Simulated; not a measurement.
Rock-salt SrTe, treated with PBE0 (PAW).

Run with plane-wave cutoff 460 eV, 8×8×8 k mesh, Fermi–Dirac smearing 0.01 eV, scalar-relativistic PAW data made under PBE.

Cell (relaxed at this level):

```xyz
2
Lattice="0.0000 3.3470 3.3470 3.3470 0.0000 3.3470 3.3470 3.3470 0.0000" Properties=species:S:1:pos:R:3 pbc="T T T"
Sr     0.0000     0.0000     0.0000
Te     3.3470     3.3470     3.3470
```

### Question
Estimate the band gap, pressure derivative B′ of the bulk modulus, Γ–Γ gap and smallest direct gap on the k points sampled that the calculation returns.

### Answer

- band gap: 3.12 eV (on the SCF k mesh)
- pressure derivative B′ of the bulk modulus: 4.2
- Γ–Γ gap: 4.25 eV
- smallest direct gap on the k points sampled: 3.96 eV

Spin–orbit coupling is not included; with these elements it can move the gap by several tenths of an eV or more.

Computed values are for the static lattice.

Computing time: around 21 core-minutes (rough).

The program is a quantum-chemistry and plane-wave code.
